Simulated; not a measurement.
Input (B3LYP-D3(BJ)/def2-TZVP):

Input:
```yaml
crystal:
  periodic: [false, false, false]
  atoms:
    - {symbol: O, position_ang: [-0.00000000, -0.00000000, -1.68048500]}
    - {symbol: C, position_ang: [-0.00000000, -0.00000000, -0.52503293]}
    - {symbol: S, position_ang: [0.00000000, 0.00000000, 1.03712985]}
basis:
  gaussian:
    orbitals: def2-TZVP
hamiltonian:
  xc: b3lyp
  dispersion: d3bj
phonons: {temperatures: {t_min: 298.15, t_max: 298.15, t_step: 100}}
```

Output:

```
Functional definition: B3LYP
integrals: 0.02 GiB planned
602 factors; their error is unknown
mean field: 0.24 GiB planned
mean field evaluation 1: about -13917.5128 eV, gradient 4.8e1 eV
mean field evaluation 2: about -13895.7136 eV, gradient 1.1e2 eV
mean field evaluation 4: about -13921.6120 eV, gradient 9.8e0 eV
mean field evaluation 8: about -13921.8745 eV, gradient 1.8e-1 eV
mean field evaluation 16: about -13921.8745 eV, gradient 4.0e-5 eV
mean field -13921.87448766 eV, -511.6194508360 hartree, gradient 4.0e-5 eV, S^2 0.000000; 0 other end points of the search recorded, 0 dependent functions left out
the calculation of the forces begins
reference -13921.87466247 eV, -511.6194572604 hartree; 15, 15 occupied and 84, 84 virtual orbitals, 602 factors
these checks for a lower state are left out or cut short: stability, starts, cluster_reference, orbital_swaps, neighbouring_geometries, increment
integrals: 0.02 GiB planned
602 factors; their error is unknown
mean field: 0.24 GiB planned
mean field -13921.87447791 eV, -511.6194504778 hartree, gradient 1.6e-6 eV, S^2 0.000000; 0 other end points of the search recorded, 0 dependent functions left out
the calculation of the forces begins
reference -13921.87465273 eV, -511.6194569022 hartree; 15, 15 occupied and 84, 84 virtual orbitals, 602 factors
these checks for a lower state are left out or cut short: stability, starts, cluster_reference, orbital_swaps, neighbouring_geometries, increment
integrals: 0.02 GiB planned
602 factors; their error is unknown
mean field: 0.24 GiB planned
mean field evaluation 32: about -13921.8745 eV, gradient 1.6e-6 eV
mean field -13921.87447791 eV, -511.6194504778 hartree, gradient 1.6e-6 eV, S^2 0.000000; 0 other end points of the search recorded, 0 dependent functions left out
the calculation of the forces begins
reference -13921.87465273 eV, -511.6194569022 hartree; 15, 15 occupied and 84, 84 virtual orbitals, 602 factors
these checks for a lower state are left out or cut short: stability, starts, cluster_reference, orbital_swaps, neighbouring_geometries, increment
integrals: 0.02 GiB planned
602 factors; their error is unknown
mean field: 0.24 GiB planned
mean field -13921.87447791 eV, -511.6194504778 hartree, gradient 1.6e-6 eV, S^2 0.000000; 0 other end points of the search recorded, 0 dependent functions left out
the calculation of the forces begins
reference -13921.87465273 eV, -511.6194569022 hartree; 15, 15 occupied and 84, 84 virtual orbitals, 602 factors
these checks for a lower state are left out or cut short: stability, starts, cluster_reference, orbital_swaps, neighbouring_geometries, increment
integrals: 0.02 GiB planned
602 factors; their error is unknown
mean field: 0.24 GiB planned
mean field -13921.87447791 eV, -511.6194504778 hartree, gradient 1.6e-6 eV, S^2 0.000000; 0 other end points of the search recorded, 0 dependent functions left out
the calculation of the forces begins
reference -13921.87465273 eV, -511.6194569022 hartree; 15, 15 occupied and 84, 84 virtual orbitals, 602 factors
these checks for a lower state are left out or cut short: stability, starts, cluster_reference, orbital_swaps, neighbouring_geometries, increment
integrals: 0.02 GiB planned
602 factors; their error is unknown
mean field: 0.24 GiB planned
mean field -13921.87414111 eV, -511.6194381007 hartree, gradient 1.6e-6 eV, S^2 0.000000; 0 other end points of the search recorded, 0 dependent functions left out
the calculation of the forces begins
reference -13921.87431589 eV, -511.6194445237 hartree; 15, 15 occupied and 84, 84 virtual orbitals, 602 factors
these checks for a lower state are left out or cut short: stability, starts, cluster_reference, orbital_swaps, neighbouring_geometries, increment
integrals: 0.02 GiB planned
602 factors; their error is unknown
mean field: 0.24 GiB planned
mean field evaluation 64: about -13921.8742 eV, gradient 1.6e-6 eV
mean field -13921.87418878 eV, -511.6194398523 hartree, gradient 1.6e-6 eV, S^2 0.000000; 0 other end points of the search recorded, 0 dependent functions left out
the calculation of the forces begins
reference -13921.87436363 eV, -511.6194462781 hartree; 15, 15 occupied and 84, 84 virtual orbitals, 602 factors
these checks for a lower state are left out or cut short: stability, starts, cluster_reference, orbital_swaps, neighbouring_geometries, increment
integrals: 0.02 GiB planned
602 factors; their error is unknown
mean field: 0.24 GiB planned
mean field -13921.87445813 eV, -511.6194497510 hartree, gradient 1.6e-6 eV, S^2 0.000000; 0 other end points of the search recorded, 0 dependent functions left out
the calculation of the forces begins
reference -13921.87463295 eV, -511.6194561753 hartree; 15, 15 occupied and 84, 84 virtual orbitals, 602 factors
these checks for a lower state are left out or cut short: stability, starts, cluster_reference, orbital_swaps, neighbouring_geometries, increment
integrals: 0.02 GiB planned
602 factors; their error is unknown
mean field: 0.24 GiB planned
mean field -13921.87445813 eV, -511.6194497510 hartree, gradient 1.6e-6 eV, S^2 0.000000; 0 other end points of the search recorded, 0 dependent functions left out
the calculation of the forces begins
reference -13921.87463295 eV, -511.6194561753 hartree; 15, 15 occupied and 84, 84 virtual orbitals, 602 factors
these checks for a lower state are left out or cut short: stability, starts, cluster_reference, orbital_swaps, neighbouring_geometries, increment
integrals: 0.02 GiB planned
602 factors; their error is unknown
mean field: 0.24 GiB planned
mean field -13921.87445813 eV, -511.6194497510 hartree, gradient 1.6e-6 eV, S^2 0.000000; 0 other end points of the search recorded, 0 dependent functions left out
the calculation of the forces begins
reference -13921.87463295 eV, -511.6194561753 hartree; 15, 15 occupied and 84, 84 virtual orbitals, 602 factors
these checks for a lower state are left out or cut short: stability, starts, cluster_reference, orbital_swaps, neighbouring_geometries, increment
integrals: 0.02 GiB planned
602 factors; their error is unknown
mean field: 0.24 GiB planned
mean field evaluation 96: about -13921.8745 eV, gradient 1.6e-6 eV
mean field -13921.87445813 eV, -511.6194497510 hartree, gradient 1.6e-6 eV, S^2 0.000000; 0 other end points of the search recorded, 0 dependent functions left out
the calculation of the forces begins
reference -13921.87463295 eV, -511.6194561753 hartree; 15, 15 occupied and 84, 84 virtual orbitals, 602 factors
these checks for a lower state are left out or cut short: stability, starts, cluster_reference, orbital_swaps, neighbouring_geometries, increment
integrals: 0.02 GiB planned
602 factors; their error is unknown
mean field: 0.24 GiB planned
mean field -13921.87406063 eV, -511.6194351431 hartree, gradient 1.6e-6 eV, S^2 0.000000; 0 other end points of the search recorded, 0 dependent functions left out
the calculation of the forces begins
reference -13921.87423545 eV, -511.6194415676 hartree; 15, 15 occupied and 84, 84 virtual orbitals, 602 factors
these checks for a lower state are left out or cut short: stability, starts, cluster_reference, orbital_swaps, neighbouring_geometries, increment
integrals: 0.02 GiB planned
602 factors; their error is unknown
mean field: 0.24 GiB planned
mean field -13921.87406043 eV, -511.6194351358 hartree, gradient 1.6e-6 eV, S^2 0.000000; 0 other end points of the search recorded, 0 dependent functions left out
the calculation of the forces begins
reference -13921.87423524 eV, -511.6194415600 hartree; 15, 15 occupied and 84, 84 virtual orbitals, 602 factors
these checks for a lower state are left out or cut short: stability, starts, cluster_reference, orbital_swaps, neighbouring_geometries, increment
integrals: 0.02 GiB planned
602 factors; their error is unknown
mean field: 0.24 GiB planned
mean field -13921.87448233 eV, -511.6194506403 hartree, gradient 1.6e-6 eV, S^2 0.000000; 0 other end points of the search recorded, 0 dependent functions left out
the calculation of the forces begins
reference -13921.87465715 eV, -511.6194570646 hartree; 15, 15 occupied and 84, 84 virtual orbitals, 602 factors
these checks for a lower state are left out or cut short: stability, starts, cluster_reference, orbital_swaps, neighbouring_geometries, increment
integrals: 0.02 GiB planned
602 factors; their error is unknown
mean field: 0.24 GiB planned
mean field evaluation 128: about -13921.8745 eV, gradient 1.6e-6 eV
mean field -13921.87448233 eV, -511.6194506403 hartree, gradient 1.6e-6 eV, S^2 0.000000; 0 other end points of the search recorded, 0 dependent functions left out
the calculation of the forces begins
reference -13921.87465715 eV, -511.6194570646 hartree; 15, 15 occupied and 84, 84 virtual orbitals, 602 factors
these checks for a lower state are left out or cut short: stability, starts, cluster_reference, orbital_swaps, neighbouring_geometries, increment
integrals: 0.02 GiB planned
602 factors; their error is unknown
mean field: 0.24 GiB planned
mean field -13921.87448233 eV, -511.6194506403 hartree, gradient 1.6e-6 eV, S^2 0.000000; 0 other end points of the search recorded, 0 dependent functions left out
the calculation of the forces begins
reference -13921.87465715 eV, -511.6194570646 hartree; 15, 15 occupied and 84, 84 virtual orbitals, 602 factors
these checks for a lower state are left out or cut short: stability, starts, cluster_reference, orbital_swaps, neighbouring_geometries, increment
integrals: 0.02 GiB planned
602 factors; their error is unknown
mean field: 0.24 GiB planned
mean field -13921.87448233 eV, -511.6194506403 hartree, gradient 1.6e-6 eV, S^2 0.000000; 0 other end points of the search recorded, 0 dependent functions left out
the calculation of the forces begins
reference -13921.87465715 eV, -511.6194570646 hartree; 15, 15 occupied and 84, 84 virtual orbitals, 602 factors
these checks for a lower state are left out or cut short: stability, starts, cluster_reference, orbital_swaps, neighbouring_geometries, increment
integrals: 0.02 GiB planned
602 factors; their error is unknown
mean field: 0.24 GiB planned
mean field -13921.87436454 eV, -511.6194463114 hartree, gradient 1.6e-6 eV, S^2 0.000000; 0 other end points of the search recorded, 0 dependent functions left out
the calculation of the forces begins
reference -13921.87453939 eV, -511.6194527370 hartree; 15, 15 occupied and 84, 84 virtual orbitals, 602 factors
these checks for a lower state are left out or cut short: stability, starts, cluster_reference, orbital_swaps, neighbouring_geometries, increment
integrals: 0.02 GiB planned
602 factors; their error is unknown
mean field: 0.24 GiB planned
mean field evaluation 160: about -13921.8743 eV, gradient 1.6e-6 eV
mean field -13921.87431718 eV, -511.6194445710 hartree, gradient 1.6e-6 eV, S^2 0.000000; 0 other end points of the search recorded, 0 dependent functions left out
the calculation of the forces begins
reference -13921.87449196 eV, -511.6194509942 hartree; 15, 15 occupied and 84, 84 virtual orbitals, 602 factors
Total energy: -13921.95854752 eV, -511.6225399789 hartree
Atom 0 at    -0.000000    -0.000000    -1.680485 Å, force     0.000000     0.000000    -0.000114 eV/Å
Atom 1 at    -0.000000    -0.000000    -0.525033 Å, force    -0.000000    -0.000000     0.000071 eV/Å
Atom 2 at     0.000000     0.000000     1.037130 Å, force     0.000000     0.000000     0.000043 eV/Å
Dipole moment:    -0.000000     0.000000     0.157587 e Å
Vibrations: 530.54 530.54 880.18 2115.05 cm⁻¹, zero-point energy 0.251459 eV
```
